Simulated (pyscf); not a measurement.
HC≡C–CH₂–CH=CH₂ → acetylene (HC≡CH) + allene (H₂C=C=CH₂), an elimination (singlet surface; C–C, C–H broken, C–H formed). Structures and frequencies: ωB97X-D3(BJ)/def2-SVP in PySCF. Correlated levels are frozen-core, on RHF or UHF. ΔMP2 is the change of the MP2 total energy from the triple- to the quadruple-zeta basis. Energies in kcal/mol from the reactant's lowest minimum found.

AM1 to PM7: differences of heats of formation from MOPAC, which hold zero-point and thermal energy through their fit; the CCSD(T) figures are electronic energies without either.

Problem. In single points PM6 puts the saddle at 84.6 kcal/mol and the reaction energy at +32.4 kcal/mol. Should these be trusted to within a few kcal/mol? Compare with CCSD(T)/def2-TZVPP + ΔMP2(QZVPP).

Solution. CCSD(T)/def2-TZVPP + ΔMP2(QZVPP) gives ΔE‡ = 70.2 kcal/mol and ΔE = +37.4 kcal/mol. PM6 lies 14.4 kcal/mol over it in the barrier and 5.0 kcal/mol under it in the reaction energy. The second gap can come largely from the zero-point energy, which falls when the molecule splits and which only the heats of formation include. The barrier's gap can't: zero-point energy falls towards the saddle too, which would put PM6 lower, not higher. So PM6's barrier on this step does not hold to within a few kcal/mol, while the reaction energy allows no such verdict. CCSD(T)/def2-TZVPP + ΔMP2(QZVPP) has limits of its own. HC≡C–CH₂–CH=CH₂ lies 7.3 kcal/mol over its isomer cyclic C₅H₆ (SMILES C=C1C=CC1) (electronic energy, ωB97M-D3(BJ)). This is the saddle that the search found; another between the same sides may lie lower. The CCSD(T) − MP2 part came from the unnamed code, without density fitting, on the same reference.
